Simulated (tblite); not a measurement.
Q: Write Cartesian coordinates for `[C]#C[C@H](C)N` [radical] as optimised with GFN2-xTB. (Doublet state.)

A: 
```
atom  x, y, z in Å
C1     0.2610    2.4253   -1.1184
C2     0.2386    1.2699   -0.8123
C3     0.1610   -0.1583   -0.3969
C4    -1.1513   -0.3968    0.3414
N5     1.2756   -0.5362    0.4221
H6     0.1983   -0.7584   -1.3157
H7    -1.2028    0.2247    1.2334
H8    -1.9923   -0.1504   -0.3012
H9    -1.2190   -1.4418    0.6364
H10    2.1672   -0.4028   -0.0370
H11    1.2690   -0.0725    1.3223
```

Any rigid rotation of these coordinates is as good. Atoms count from 1 in this order. N5 (nitrogen bonded to C and 2 H) is pyramidal (angles 113.0°, 112.5° and 110.4°, sum 335.9°, 0.33 Å off the plane of its three neighbours). Of the pairs four or more bonds apart, H7···H11 is among the closest relative to their van der Waals radii: 2.49 Å, 104 % of the sum of Bondi's values. The 3 C–C bonds span 1.195 Å (C1≡C2, drawn triple) to 1.525 Å (C3–C4, drawn single), a spread of 0.330 Å.

Bonds between heavy atoms (Å): C1≡C2 1.195, C2–C3 1.489, C3–C4 1.525, C3–N5 1.434.

Computed geometry: GFN2-xTB, gas phase. This method treats the open shell by occupation alone, without spin polarisation.

Point group: C1 (no symmetry element, even within 0.4 Å). Its GFN2-xTB frequencies are all real (lowest 157 cm⁻¹). Torsions: C2–C3–N5–H -59° and 67°.

One conformer stands for the species.

Wall times with 11 atoms in the input: GFN2-xTB harmonic vibrations run, 0.13 s; GFN2-xTB geometry optimisation, 0.17 s. They ran on one thread of Arm Neoverse V2. The times give a sense of scale, and aren't a controlled comparison. The hosts were shared with other jobs, which can slow a run.
